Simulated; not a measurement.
We consider zinc-blende HgSe, described by rVV10 (plane waves, PAW).

The input as run:

Input:
```yaml
crystal:
  lattice:
    - [0.0, 3.2023203881, 3.2023203881]
    - [3.2023203881, 0.0, 3.2023203881]
    - [3.2023203881, 3.2023203881, 0.0]
  atoms:
    - { symbol: Hg, position: [0.0, 0.0, 0.0] }
    - { symbol: Se, position: [0.25, 0.25, 0.25] }
basis:
  ecutwfc: 520
  ecutrho_ratio: 4
  xc_grid: 2
kpoints:
  mp_grid: { grid: [10, 10, 10] }
hamiltonian:
  xc: { exchange: rpw86, correlation: pbe }
  dispersion: rvv10
  pseudopotentials: { kind: paw }
scf:
  occupations: { method: fermi_dirac, width: 0.01 }
  convergence: { dr2_threshold: 0.0000000002 }
output:
  forces: true
  stress: true
  eigenvalues: true
```

From the output:

```
Crystal: 2 atoms, lattice volume = 65.679 Å³
Basis set: ecut = 520 eV, 1807 PW (Γ), exchange–correlation on 72×72×72 points (8 copies of the dense FFT grid, shifted against one another)
Bands: 22, of which v1, the nominal top of the filled ones, is band 18 counted from 1 (17 counted from 0)
Symmetry: 24 space group operations
Space group: F-43m (ITA 216), of the structure as read, at distance tolerance 4.0e-5 Å
k-points: 47 of 1000 (time reversal used)
Functional: x = rpw86, c = pbe(β = 0.06672455060314922) + rvv10(b = 6.3, C = 0.0093)
SCF iter   1: F=—  HF=-19386.319356 eV  |F-HF|=—  |Δ(HF+E_count)|=         —  Δρ=7.92e-3  dr2=4.79e-2
SCF iter   2: F=—  HF=-19386.303530 eV  |F-HF|=—  |Δ(HF+E_count)|=   1.58e-2  Δρ=2.29e-3  dr2=2.69e-3
  ...
SCF iter   7: F=—  HF=-19386.303134 eV  |F-HF|=—  |Δ(HF+E_count)|=   4.88e-8  Δρ=2.41e-6  dr2=1.35e-9
SCF iter   8: F=-19386.303134 eV  HF=-19386.303134 eV  |F-HF|=2.18e-11  |Δ(HF+E_count)|=   1.62e-9  Δρ=2.76e-7  dr2=3.70e-11
SCF 1 converged in 8 iterations: F = -19386.303134 eV  dr2 = 3.70e-11
SCF converged after 8 iterations
Free energy (F): -19386.303134 eV
Internal energy: -19386.303095 eV  (E = F + TS)
E sigma→0 (E₀):  -19386.303115 eV
Fermi energy:    6.510198 eV
--- Stress (GPa, compression-positive) ---
       -2.226584       0.000000      -0.000000
       -0.000000      -2.226584       0.000000
       -0.000000       0.000000      -2.226584
  P = ⅓ Tr σ = -2.2266 GPa (-22.266 kbar)
```

The cell is one volume of an energy–volume scan, off the minimum.

The PAW data were made under PBE.

Note: the negative pressure shows that the cell is stretched beyond this level's own equilibrium volume, so its size is not the level's prediction of the lattice constant.

It cost about 10 core-seconds (a rough figure) of CPU time.
